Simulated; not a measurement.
Input (CCSD(T)/def2-SVP):

Input:
```yaml
crystal:
  periodic: [false, false, false]
  atoms:
    - {symbol: Be, position_ang: [-0.00000000, -0.00000000, -0.26442914]}
    - {symbol: H, position_ang: [0.00000000, 0.00000000, 1.05771656]}
basis:
  gaussian:
    orbitals: def2-SVP
total_charge: 1
magnetization: {spin_polarized: false}
correlation: {method: ccsd_t, electrons: outside_noble_gas}
```

Output:

```
Functional definition: HF
integrals: 0.00 GiB planned
179 factors; integrals over basis functions are off by at most 5.4e-4 eV
mean field: 0.04 GiB planned
mean field evaluation 1: about -403.4869 eV, gradient 5.7e0 eV
mean field evaluation 2: about -403.5019 eV, gradient 5.7e0 eV
mean field evaluation 4: about -403.6941 eV, gradient 3.5e-1 eV
mean field evaluation 8: about -403.6954 eV, gradient 1.4e-4 eV
mean field evaluation 16: about -403.6644 eV, gradient 3.3e-1 eV
mean field -403.69537090 eV, -14.8355312461 hartree, gradient 2.1e-6 eV, S^2 0.000000; 1 other end points of the search recorded, 0 dependent functions left out
1 core orbitals not correlated
reference -403.69537090 eV, -14.8355312461 hartree; 1, 1 occupied and 12, 12 virtual orbitals, 179 factors
second order -0.59054006 eV of doubles, -0.00000000 eV of singles
coupled cluster: 0.03 GiB planned
cycle   1  -0.73362217 eV  change   -1.4e-1 eV  update   3.1e-2
cycle   2  -0.80037346 eV  change   -6.7e-2 eV  update   1.4e-2
cycle   3  -0.80553469 eV  change   -5.2e-3 eV  update   5.7e-3
cycle   4  -0.80603133 eV  change   -5.0e-4 eV  update   1.4e-3
cycle   5  -0.80572099 eV  change    3.1e-4 eV  update   2.5e-4
cycle   6  -0.80571563 eV  change    5.4e-6 eV  update   5.5e-5
cycle   7  -0.80572923 eV  change   -1.4e-5 eV  update   1.0e-5
cycle   8  -0.80572608 eV  change    3.2e-6 eV  update   1.3e-6
cycle   9  -0.80572665 eV  change   -5.7e-7 eV  update   2.1e-7
perturbative correction -0.00000000 eV, -0.0000000000 hartree
Total energy: -404.50109755 eV, -14.8651411542 hartree
```
